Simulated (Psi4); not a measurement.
**C3H8O2 (2-methoxyethanol): wB97X/cc-pVDZ**

What is the vertical ionisation energy of C3H8O2 (2-methoxyethanol) at wB97X/cc-pVDZ? 

Program for the calculation: Psi4 1.11.

2 further runs of the same task are left out: 2 set aside as unsound or not needed.

## Step 1: The system as given

The species is C3H8O2 (13 atoms), meant as a singlet with charge 0. SMILES: `COCCO`. The shape is that of a PBE0-D4/def2-TZVP optimisation. This is one conformer, not always the lowest.

Bond lengths: C1–O2 1.401 Å, O2–C3 1.407 Å, C3–C4 1.507 Å, C4–O5 1.407 Å, C1–H6 1.099 Å, C1–H7 1.090 Å, C1–H8 1.099 Å, C3–H9 1.100 Å, C3–H10 1.101 Å, C4–H11 1.093 Å, C4–H12 1.099 Å, O5–H13 0.963 Å. Some angles: C1–O2–C3 112.9°, O2–C3–C4 107.4°, C3–C4–O5 111.7°, O2–C1–H6 111.4°, O2–C1–H7 107.7°, O2–C1–H8 111.4°, O2–C3–H9 110.1°, O2–C3–H10 110.7°, C4–C3–H9 110.0°, C4–C3–H10 110.5°.

## Step 2: Energy and forces at wB97X/cc-pVDZ

Input file input.in:

```
memory 2200 MB

molecule mol {
  C      3.51464493     0.56901543     1.02313552
  O      0.89083579     0.31301424     1.26105204
  C     -0.24504079    -0.75942424    -0.89043895
  C     -3.06371848    -0.69309485    -0.48637771
  O     -3.95716209     1.79423826    -0.20074561
  H      4.43530060    -1.27342974     0.76322259
  H      4.21915372     1.42717786     2.75843322
  H      4.01572471     1.78384477    -0.58392537
  H      0.25520751     0.33888459    -2.58376584
  H      0.40387227    -2.71659469    -1.16754839
  H     -4.01799238    -1.50240786    -2.12868199
  H     -3.53955152    -1.85501186     1.16845546
  H     -2.91123648     2.57382588     1.06720393
  units bohr
  symmetry c1
}

set {
  puream true
  e_convergence 1e-09
  d_convergence 1e-08
  scf_type pk
  dft_radial_points 99
  dft_spherical_points 590
}

result, w = gradient('wb97x/cc-pVDZ', return_wfn=True)
oeprop(w, 'MULLIKEN_CHARGES', 'DIPOLE', 'QUADRUPOLE')
```

Launch:

```console
$ psi4 input.in input.out -n 1
```

input.out, cut to the lines that bear on the results:

```text
[...]
  Running in c1 symmetry.
[...]
  Nuclear repulsion =  194.033871921301653
[...]
  Multiplicity = 1
[...]
  Nalpha       = 21
  Nbeta        = 21
[...]
    Number of basis functions: 110
[...]
   @RKS iter   1:  -269.32941804195121   -5.47848e-01   5.40456e-03 ADIIS/DIIS
[...]
   @RKS iter  12:  -269.49822054283862   -2.33058e-12   3.51953e-09 DIIS
[...]
  @RKS Final Energy:  -269.49822054283862
   => Energetics <=
    Nuclear Repulsion Energy =            194.0338719213016532
    One-Electron Energy =                -751.1011519393953222
    Two-Electron Energy =                 312.9462504727727605
    DFT Exchange-Correlation Energy =     -25.3771909975177117
    Empirical Dispersion Energy =           0.0000000000000000
    VV10 Nonlocal Energy =                  0.0000000000000000
    Total Energy =                       -269.4982205428386237
[...]
  -Total Gradient:
     Atom            X                  Y                   Z
    ------   -----------------  -----------------  -----------------
       1        0.003760333499     0.000480358183     0.000080606700
       2        0.003160551344    -0.001879427975    -0.003411000392
       3        0.000179474517    -0.000214655178    -0.002351540412
       4       -0.000350922253    -0.005014052104    -0.001744986535
       5        0.003014876761    -0.001256331414     0.003548868857
       6       -0.002854782313     0.004902456063     0.000851899225
       7       -0.002038901776    -0.002315963560    -0.004725196290
       8       -0.001860227865    -0.003238811640     0.004469630847
       9       -0.001162389975    -0.002931386061     0.004609004286
      10       -0.002087173681     0.005204914260     0.001132157427
      11        0.002725442574     0.002282687359     0.004310444793
      12        0.000742214492     0.003849950286    -0.004171672885
[...]
 Multipole Moments:
 ------------------------------------------------------------------------------------
     Multipole            Electronic (a.u.)      Nuclear  (a.u.)        Total (a.u.)
 ------------------------------------------------------------------------------------
 L = 1.  Multiply by 2.5417464519 to convert [e a0] to [Debye]
 Dipole X            :         -2.8898513            3.6941913            0.8043401
 Dipole Y            :          1.4126222           -1.7444300           -0.3318078
 Dipole Z            :          0.9312192           -0.9750171           -0.0437978
 Magnitude           :                                                    0.8711932
 L = 2.  Multiply by 1.3450342976 to convert [e a0^2] to [Debye ang]
 Quadrupole XX       :       -367.7698362          343.7745611          -23.9952751
 Quadrupole XY       :         14.0908881          -12.2035195            1.8873686
[...]
  Mulliken Charges: (a.u.)
   Center  Symbol    Alpha    Beta     Spin     Total
       1     C     2.94649  2.94649  0.00000  0.10702
       2     O     4.16868  4.16868  0.00000 -0.33735
       3     C     2.95555  2.95555  0.00000  0.08889
       4     C     2.93175  2.93175  0.00000  0.13650
       5     O     4.13801  4.13801  0.00000 -0.27602
       6     H     0.49216  0.49216  0.00000  0.01568
       7     H     0.47843  0.47843  0.00000  0.04313
       8     H     0.49160  0.49160  0.00000  0.01681
       9     H     0.49379  0.49379  0.00000  0.01242
      10     H     0.49613  0.49613  0.00000  0.00774
      11     H     0.48590  0.48590  0.00000  0.02820
[...]
```

Run time: 54 s. Hardware: 1 thread of Intel Xeon 6975P-C (Granite Rapids), shared host; peak memory 1.1 GiB.

## Step 3: The doublet cation: the energy at U-wB97X/cc-pVDZ

Input file run.py:

```python
import numpy as np
from ase.calculators.psi4 import Psi4
from ase import Atoms

mol = Atoms(['C', 'O', 'C', 'C', 'O', 'H', 'H', 'H', 'H', 'H', 'H', 'H', 'H'], positions=[
    [1.859870, 0.301110, 0.541420],
    [0.471410, 0.165640, 0.667320],
    [-0.129670, -0.401870, -0.471200],
    [-1.621250, -0.366770, -0.257380],
    [-2.094040, 0.949470, -0.106230],
    [2.347060, -0.673870, 0.403880],
    [2.232680, 0.755230, 1.459700],
    [2.125030, 0.943970, -0.309000],
    [0.135050, 0.179330, -1.367270],
    [0.213720, -1.437560, -0.617840],
    [-2.126230, -0.795040, -1.126450],
    [-1.873050, -0.981630, 0.618320],
    [-1.540560, 1.362010, 0.564740],
])
calc = Psi4(atoms=mol, method='wb97x', basis='cc-pVDZ', memory='2200MB', num_threads=1, charge=1, multiplicity=2, label='psi4-calc', reference='uks')
calc.psi4.set_options({'puream': True, 'e_convergence': 1e-09, 'd_convergence': 1e-08, 'scf_type': 'pk', 'dft_radial_points': 99, 'dft_spherical_points': 590, 'maxiter': 100})
mol.calc = calc

print(f'energy: {mol.get_potential_energy():.6f} eV')
```

Launch:

```console
$ python run.py
```

psi4-calc.dat, cut to the lines that bear on the results:

```text
[...]
  Running in c1 symmetry.
[...]
  Nuclear repulsion =  194.033871838008366
[...]
  Multiplicity = 2
[...]
  Nalpha       = 21
  Nbeta        = 20
[...]
    Number of basis functions: 110
[...]
   @UKS iter   1:  -268.98841084743435   -2.06841e-01   4.89266e-03 DIIS/ADIIS
[...]
   @UKS iter  30:  -269.12831189374458   -2.44427e-12   1.57513e-09 DIIS
[...]
   @S^2 Observed:                7.545271420E-01
[...]
    Orbital Energies [Eh]
    ---------------------
    Alpha Occupied:
       1A    -19.576096     2A    -19.424660     3A    -10.562903
       4A    -10.549324     5A    -10.519288     6A     -1.500200
       7A     -1.364929     8A     -1.137777     9A     -1.043133
      10A     -0.971857    11A     -0.888342    12A     -0.875389
      13A     -0.853833    14A     -0.804833    15A     -0.759234
      16A     -0.735203    17A     -0.721238    18A     -0.705636
      19A     -0.679270    20A     -0.643659    21A     -0.594481
    Alpha Virtual:
      22A     -0.054593    23A     -0.016820    24A     -0.003693
      25A      0.009183    26A      0.019631    27A      0.036610
[...]
  @UKS Final Energy:  -269.12831189374458
   => Energetics <=
    Nuclear Repulsion Energy =            194.0338718380083662
    One-Electron Energy =                -740.7355447049847044
    Two-Electron Energy =                 302.7484568811005374
    DFT Exchange-Correlation Energy =     -25.1750959078688048
    Empirical Dispersion Energy =           0.0000000000000000
    VV10 Nonlocal Energy =                  0.0000000000000000
    Total Energy =                       -269.1283118937445806
[...]
 Multipole Moments:
 ------------------------------------------------------------------------------------
     Multipole            Electronic (a.u.)      Nuclear  (a.u.)        Total (a.u.)
 ------------------------------------------------------------------------------------
 L = 1.  Multiply by 2.5417464519 to convert [e a0] to [Debye]
 Dipole X            :         -1.9910047            3.6941913            1.7031866
 Dipole Y            :          1.1905953           -1.7444300           -0.5538347
 Dipole Z            :          0.8950357           -0.9750171           -0.0799813
 Magnitude           :                                                    1.7927562
[...]
```

On the terminal:

```text
energy: -7323.354385 eV
```

Wall time 1.8 min (1 thread of Intel Xeon 6975P-C (Granite Rapids), shared host); peak memory 1.1 GiB.

## Step 4: What came out

At wB97X/cc-pVDZ:

| quantity | value |
| --- | --- |
| singlet C3H8O2: total energy | -269.49822 Eh |
| singlet C3H8O2: dipole moment | 2.21 D |
| singlet C3H8O2: HOMO energy | -9.93 eV |
| singlet C3H8O2: LUMO energy | 4.07 eV |
| singlet C3H8O2: HOMO–LUMO gap | 14.00 eV |
| singlet C3H8O2: largest force on an atom | 0.300 eV/Å |
| doublet cation: total energy | -269.12831 Eh |
| doublet cation: HOMO energy (highest over α and β) | -15.10 eV |
| doublet cation: LUMO energy (lowest over α and β) | -10.16 eV |
| doublet cation: ⟨S²⟩ | 0.755 |
| vertical ionisation energy (to the doublet cation) | 10.066 eV |

What this shows: The vertical ionisation energy comes to 10.07 eV (232 kcal/mol). The largest force (singlet C3H8O2) is 0.30 eV/Å: the shape isn't a stationary point for this species at this level. −ε(HOMO) before ionisation, 9.93 eV, is 0.14 eV below this ionisation energy. Mulliken charges (singlet C3H8O2) run from -0.34 on O2 to +0.14 on H13; they depend strongly on the basis.
